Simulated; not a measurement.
Ideal-gas functions of CH₄OS₃ (`OC(S)SS`) at 500 K and 1 bar, from a frequency run at PBE0-D4/def2-TZVP.

Molar mass 128.24 g/mol, point group C1 (symmetry number 1), electronic degeneracy 1, moments of inertia 137.019, 316.587, 328.926 u Å². Harmonic wavenumbers (cm⁻¹, unscaled): 71, 158, 237, 302, 321, 375, 483, 496, 539, 616, 767, 900, 920, 1128, 1184, 1243, 1412, 2652, 2684, 3109, 3734.

Use S(trans) = R[1.5 ln M + 2.5 ln T − 1.1517]; rotational temperatures θ = 24.2544 K / I; S(rot) = R[ln(√π/σ · √(T³/θAθBθC)) + 1.5]; for each mode x = 1.438777 ν̃/T, S = R[x/(eˣ − 1) − ln(1 − e⁻ˣ)] and H = RT x/(eˣ − 1); 1 cm⁻¹ = 0.0119627 kJ/mol; R = 8.31446 J/(mol·K).

By hand: the entropy, in J/(mol·K).

Translation 180.1. Rotation: θ = 0.177, 0.0766, 0.0737 K, giving 123.5. Vibration, mode by mode: 21.53, 14.94, 11.66, 9.74, 9.26, 8.07, 6.22, 6.03, 5.45, 4.56, 3.24, 2.40, 2.29, 1.42, 1.25, 1.09, 0.74, 0.03, 0.03, 0.01, 0.00, in all 110.0. Electronic 0.0. Sum 413.6 J/(mol·K).

By hand: H − E and G − E in kJ/mol, counted from the electronic energy.

Zero-point energy ½ × 23331 × 0.0119627 = 139.6; thermal vibration 29.0; translation, rotation and pV give 4 RT = 16.6. H − E = 185.2 kJ/mol, and G − E = 185.2 − 500 × 413.6/1000 = -21.6 kJ/mol.

Vibration gives 27 % of the entropy, 21.5 J/(mol·K) of it from the mode under 150 cm⁻¹: soft modes count most, and the harmonic formula is weakest for them. The sum counts one conformer and one mirror image; others add a mixing term.

Wall times of runs on this molecule (9 atoms): PBE0-D4/def2-TZVP relaxation, 37 s; PBE0-D4/def2-TZVP vibrational analysis, 2.4 min. They ran on 4 threads of Arm Neoverse V2. The hosts were shared, and the program was a development build.
